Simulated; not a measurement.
Isomers of C₃H₃F₃, relaxed with PBE0-D4/def2-TZVP; electronic energies, one conformer each and not always the lowest. Functionals use def2-TZVPP; CBS adds triple-zeta CCSD(T) − MP2 to the MP2 limit of def2-TZVPP and def2-QZVPP.

Problem. Order them by energy at frozen-core CCSD(T)/CBS, lowest first. (Estimate.)
A. `F/C=C/C(F)F`
B. `F/C=C(\F)CF`
C. `CC(F)=C(F)F`
D. `FCC=C(F)F`
E. `C=CC(F)(F)F`
F. `FC1CC1(F)F`
G. `F[C@H]1[C@H](F)[C@H]1F`

Solution. E (0.0 kJ/mol), A (55.5 kJ/mol), D (70.8 kJ/mol), C (82.7 kJ/mol), B (104.9 kJ/mol), F (124.3 kJ/mol), G (162.8 kJ/mol).

Problem. How do r2SCAN-D4, ωB97M-V, HF/CBS(def2), PBE0-D4 place them (kJ/mol, against `C=CC(F)(F)F`)? (Estimate.)

Solution. The calculation gave: 
```
                  isomer  r2SCAN-D4  ωB97M-V  HF/CBS(def2)  PBE0-D4
           `CC(F)=C(F)F`       72.6     77.9          93.5     67.6
             `FCC=C(F)F`       64.5     67.8          76.0     59.7
           `F/C=C/C(F)F`       55.1     55.3          58.7     51.2
           `F/C=C(\F)CF`      104.2    104.7         109.1     97.8
            `FC1CC1(F)F`      113.7    114.1         135.7    101.8
`F[C@H]1[C@H](F)[C@H]1F`      156.0    153.4         172.7    141.1
```

Wall times of runs on species here (9 atoms): PBE0-D4/def2-TZVPP single point (7 runs), 1.6 to 2.9 s each; CCSD(T)/def2-TZVPP single point (7 runs), 90 s to 3.1 min each. They ran on 4 threads of various Arm Neoverse and Intel Xeon processors. The hosts were shared, and the program was a development build.
